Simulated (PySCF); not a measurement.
Constitutional and geometric isomers with formula C3H6O. Gas-phase values, no solvent. One relaxed conformer stands for each flexible species; it need not be the lowest. Strings in code marks are SMILES.

Method: PBE-D3(BJ)/def2-TZVP // B3LYP-D3(BJ)/def2-TZVP (PySCF). 

| species | HOMO–LUMO gap (eV) | HOMO (eV) |
|---|---|---|
| `C(C=C)O` (C–C–C–O torsion -128°, C–C–O–H torsion -169°) | 5.13 | -6.13 |
| `C=COC` (C–C–O–C torsion 0°) | 5.37 | -5.51 |
| `C[C@@H]1CO1` | 6.88 | -6.08 |
| `CCC=O` (C–C–C–O torsion 124°) | 3.88 | -5.79 |
